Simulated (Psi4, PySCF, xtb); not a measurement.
Approach curve of the dimer CH4 ··· Br2 (SMILES C and BrBr). Monomers: optimised at B3LYP-D3(BJ) (def2-TZVP), held rigid. Orientation: a random orientation, not optimised. The monomers approach along the line of their centres of mass (distance R); nothing else relaxes.

Geometry at R = 4.20 Å (first 5 atoms: monomer A):
```
7

C      0.0000     0.0000     0.0000
H     -0.2599     0.8724     0.5979
H      0.8874     0.2175    -0.5928
H      0.2009    -0.8443     0.6580
H     -0.8284    -0.2456    -0.6631
Br     0.9058     0.8454    -3.7693
Br     1.5235    -1.3325    -4.2570
```

Methods: SAPT0/jun-cc-pVDZ, frozen core (Psi4); MP2/aug-cc-pVDZ = DF-MP2/aug-cc-pVDZ, frozen core, counterpoise-corrected run with Psi4; RKS-BP86/6-31G* = restricted BP86/6-31G*, spherical d, no counterpoise correction run with PySCF; M06-2X/def2-TZVP, counterpoise-corrected (Psi4); GFN1-xTB (xtb).

Interaction energies in kcal/mol (negative: bound); R is the distance of the centres of mass, d the H3···Br6 distance.

| R / Å | d / Å | SAPT0/jun-cc-pVDZ | MP2/aug-cc-pVDZ | RKS-BP86/6-31G* | M06-2X/def2-TZVP | GFN1-xTB |
|---|---|---|---|---|---|---|
| 3.58 | 2.67 | 2.35 | 1.94 | 3.38 | 1.38 | 0.81 |
| 3.81 | 2.88 | 0.85 | 0.44 | 1.77 | 0.22 | -0.17 |
| 3.97 | 3.03 | 0.32 | -0.07 | 1.16 | -0.10 | -0.43 |
| 4.20 | 3.24 | -0.05 | -0.37 | 0.68 | -0.25 | -0.52 |
| 4.39 | 3.42 | -0.16 | -0.44 | 0.47 | -0.27 | -0.50 |
| 4.56 | 3.57 | -0.20 | -0.43 | 0.36 | -0.27 | -0.45 |
| 4.94 | 3.93 | -0.18 | -0.33 | 0.21 | -0.23 | -0.33 |
| 5.17 | 4.15 | -0.15 | -0.27 | 0.16 | -0.20 | -0.27 |
| 5.68 | 4.64 | -0.10 | -0.16 | 0.07 | -0.13 | -0.17 |
| 6.37 | 5.31 | -0.05 | -0.08 | 0.01 | -0.04 | -0.09 |
| 7.44 | 6.36 | -0.02 | -0.03 | 0.00 | 0.00 | -0.03 |
| 8.66 | 7.56 | -0.01 | -0.01 | 0.00 | 0.00 | -0.01 |

Lowest grid point: SAPT0/jun-cc-pVDZ -0.20 kcal/mol at R = 4.56 Å; MP2/aug-cc-pVDZ -0.44 kcal/mol at R = 4.39 Å; RKS-BP86/6-31G* 0.00 kcal/mol at R = 8.66 Å; M06-2X/def2-TZVP -0.27 kcal/mol at R = 4.39 Å; GFN1-xTB -0.52 kcal/mol at R = 4.20 Å.
